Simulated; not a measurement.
A first try at vertical spin-state energies of C4H7, SMILES [CH2]C(=C)C, using the program through its Python package.

`c4h7_spin.py`
```python
# -*- coding: utf-8 -*-
"""Vertical spin-state energies of C4H7."""

import warnings

import dft

warnings.simplefilter("ignore", dft.DeckWarning)

geometry_ang = [
    ("C", (-0.247, 1.4609, -0.6015)),
    ("C", (0.163, 0.093, -0.1351)),
    ("C", (1.454, -0.2569, -0.1852)),
    ("C", (-0.8586, -0.8882, 0.3732)),
    ("H", (-1.3499, 1.5858, -0.602)),
    ("H", (0.2083, 2.2369, 0.0494)),
    ("H", (1.7765, -1.2412, 0.1417)),
    ("H", (2.2045, 0.4365, -0.5539)),
    ("H", (-1.8799, -0.4537, 0.3588)),
    ("H", (-0.8551, -1.798, -0.2637)),
    ("H", (-0.6158, -1.175, 1.4183)),
]
geometry = dft.Crystal.molecule()
for symbol, xyz in geometry_ang:
    geometry = geometry.atom(symbol, xyz)

base = geometry.calculation()
base = base.basis(gaussian="cc-pVDZ")
base = base.functional("PBE")
found = {}
for unpaired in [1, 3]:
    data = base.spin("collinear", total=unpaired).run(outdir="tmp", threads=1, pin="off").report
    s = unpaired / 2
    found[unpaired] = data["free_energy_ev"]
    print(f"2S+1 = {unpaired + 1}: E = {found[unpaired]:.5f} eV, <S^2> = {abs(data['mean_field']['state']['spin_squared']):.3f} (pure state {s * (s + 1):.2f})")
lowest = min(found, key=found.get)
for unpaired, e in found.items():
    print(f"multiplicity {unpaired + 1}: {96.485332 * (e - found[lowest]):.1f} kJ/mol above the lowest")
```

```console
$ python c4h7_spin.py
Traceback (most recent call last):
  File "c4h7_spin.py", line 32, in <module>
    data = base.spin("collinear", total=unpaired).run(outdir="tmp", threads=1, pin="off").report
           ~~~~~~~~~~~~~~~~~~~~~~~~~~~~~~~~~~~~~~~~~~^^^^^^^^^^^^^^^^^^^^^^^^^^^^^^^^^^^^
TypeError: Calculation.run() got an unexpected keyword argument 'outdir'
```

Why does it end like this?

The fault: run() has no such keyword. The correction:

The script, `c4h7_spin.py`:
```python
# -*- coding: utf-8 -*-
"""Vertical spin-state energies of C4H7."""

import warnings

import dft

warnings.simplefilter("ignore", dft.DeckWarning)

geometry_ang = [
    ("C", (-0.247, 1.4609, -0.6015)),
    ("C", (0.163, 0.093, -0.1351)),
    ("C", (1.454, -0.2569, -0.1852)),
    ("C", (-0.8586, -0.8882, 0.3732)),
    ("H", (-1.3499, 1.5858, -0.602)),
    ("H", (0.2083, 2.2369, 0.0494)),
    ("H", (1.7765, -1.2412, 0.1417)),
    ("H", (2.2045, 0.4365, -0.5539)),
    ("H", (-1.8799, -0.4537, 0.3588)),
    ("H", (-0.8551, -1.798, -0.2637)),
    ("H", (-0.6158, -1.175, 1.4183)),
]
geometry = dft.Crystal.molecule()
for symbol, xyz in geometry_ang:
    geometry = geometry.atom(symbol, xyz)

base = geometry.calculation()
base = base.basis(gaussian="cc-pVDZ")
base = base.functional("PBE")
found = {}
for unpaired in [1, 3]:
    data = base.spin("collinear", total=unpaired).run(threads=1, pin="off").report
    s = unpaired / 2
    found[unpaired] = data["free_energy_ev"]
    print(f"2S+1 = {unpaired + 1}: E = {found[unpaired]:.5f} eV, <S^2> = {abs(data['mean_field']['state']['spin_squared']):.3f} (pure state {s * (s + 1):.2f})")
lowest = min(found, key=found.get)
for unpaired, e in found.items():
    print(f"multiplicity {unpaired + 1}: {96.485332 * (e - found[lowest]):.1f} kJ/mol above the lowest")
```

The mended script runs so:

```console
$ python c4h7_spin.py
2S+1 = 2: E = -4253.81622 eV, <S^2> = 0.762 (pure state 0.75)
2S+1 = 4: E = -4249.02506 eV, <S^2> = 3.757 (pure state 3.75)
multiplicity 2: 0.0 kJ/mol above the lowest
multiplicity 4: 462.3 kJ/mol above the lowest
```

Notes:
- Total energies depend on the basis set; only differences at equal settings carry meaning.
- The geometry is a force-field or estimated start, not a minimum of this method, and the basis set is short of its limit. All parts are taken at fixed geometry, without zero-point energy.
- Hardware and time: 8.1 s on 1 thread of Arm Neoverse V1, with other jobs on the host, peak memory 0.2 GiB.
